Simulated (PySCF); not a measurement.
## Complexes of ammonia

Gas-phase complexes of ammonia, each in one structure from a short search with a few starts, optimised by PBE0-D3(BJ)/def2-TZVPD; other ways of binding may lie lower. Energies in kcal/mol, CCSD(T) at its estimated basis limit, counterpoise-corrected (PySCF): interaction is complex less parts frozen as they stand in it. Contacts are written partner···ammonia; electrostatic, Pauli and orbital are terms of the uncorrected MP2 energy, whose rest is dispersion or correlation. The CCSD(T) estimate is Hartree-Fock/aug-cc-pVQZ, plus the MP2 correlation part extrapolated as X⁻³ from aug-cc-pVTZ and aug-cc-pVQZ, plus CCSD(T) less MP2 in aug-cc-pVDZ; noble-gas cores are frozen. It isn't the exact limit.

2 other partners are left out, for which the search missed the form known or expected to bind best.

Frequency runs check only 1 of the 6 structures; an imaginary mode is left, so that the point isn't a minimum, in the complex with hydrogen sulfide (16i cm⁻¹). 1 further partner within 0.25 kcal/mol of a listed one is not ranked.

Question: Order these partners of ammonia by interaction energy, strongest first: hydrogen sulfide, methanol, ethylene, carbon dioxide, fluoromethane, sulfur dioxide.

Answer: methanol (-6.9), sulfur dioxide (-5.3), hydrogen sulfide (-3.4), carbon dioxide (-3.1), fluoromethane (-1.9), ethylene (-1.3).
| partner | contact | distance (Å) | interaction | electrostatic | Pauli | orbital |
| --- | --- | --- | --- | --- | --- | --- |
| methanol | H···N | 1.92 | -6.9 | -12.9 | 13.5 | -4.9 |
| sulfur dioxide | S···N | 2.52 | -5.3 | -25.6 | 35.5 | -13.7 |
| hydrogen sulfide | H···N | 2.12 | -3.4 | -8.0 | 10.7 | -3.6 |
| carbon dioxide | C···N | 2.92 | -3.1 | -6.0 | 5.2 | -1.0 |
| fluoromethane | H···N | 2.52 | -1.9 | -3.1 | 3.0 | -0.8 |
| ethylene | H···N | 2.58 | -1.3 | -2.1 | 2.5 | -0.7 |

Run times: 8 timed runs behind this (inputs of 7 to 10 atoms) needed 29 s to 5.9 min of wall time each (median 4 min), on one thread of various AMD EPYC and Arm Neoverse processors. The hosts were shared with other jobs, which can slow a run.
